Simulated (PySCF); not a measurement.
**Field gradients at the hydrogen positions**

Compound: C₃H₇OS (charge -1).
Atom-mapped SMILES: `[CH3:1][O:2][CH2:3][CH2:4][S-:5]` (hydrogens: H6, H7, H8 on C1; H9, H10 on C3; H11, H12 on C4)

Cartesian coordinates in Å at the PBE0-D3(BJ)/def2-SVP level; atoms count from 1:
```xyz
12
C3H7OS angstrom
C     -1.5758    0.1085   -0.5796
O     -0.9876    0.0419    0.6899
C      0.3059   -0.5188    0.7104
C      1.4328    0.3839    0.2119
S      1.5952    0.5501   -1.5892
H     -2.5156    0.6802   -0.4763
H     -0.8922    0.5784   -1.3141
H     -1.8325   -0.9057   -0.9616
H      0.4773   -0.7760    1.7765
H      0.3331   -1.4606    0.1208
H      2.3645   -0.0337    0.6564
H      1.2874    1.3623    0.7192
```

Level: PBE0/pcSseg-1 (PySCF, non-relativistic); Q(2H) = 0.00286 b; rigid geometry, the same for H and D, with no vibrational averaging.

Problem. Rank these positions by the coupling χzz of a deuteron there, largest first.
A. H10 (methylene hydrogen)
B. H11 (methylene hydrogen)
C. H6 (methyl hydrogen)
D. H7 (methyl hydrogen)

Solution. C (193 kHz), B (187 kHz), A (180 kHz), D (162 kHz).

Problem. What are Vzz, η and χzz (234.96 MHz × Q × Vzz) at all hydrogens?

Solution. 
```tsv
atom	bonded to	bond length (Å)	Vzz (au)	η	χzz (kHz)
H6	C1	1.105	0.2873	0.08	193
H7	C1	1.108	0.2415	0.10	162
H8	C1	1.114	0.2703	0.10	182
H9	C3	1.110	0.2756	0.06	185
H10	C3	1.111	0.2672	0.11	180
H11	C4	1.114	0.2783	0.03	187
H12	C4	1.112	0.2811	0.01	189
```

Problem. How does χzz go with the bond length over the 7 C–H bonds?

Solution. A straight-line fit has a slope of +0.7 kHz for each 0.01 Å, with a correlation coefficient of 0.02, over lengths from 1.105 to 1.114 Å.

Isolated species at its PBE0-D3(BJ)/def2-SVP geometry (one conformer only). The pcSseg-1 basis has no diffuse functions, a weakness for an anion. The HOMO energy is positive at this level (+0.39 eV), so the outermost electrons may be held by the finite basis alone. With so small a basis the couplings can be 20 % off.

Run time: the PBE0/pcSseg-1 NMR shielding run behind this (12 atoms in its input) took 9.7 s (wall time) on one thread (processor not recorded).
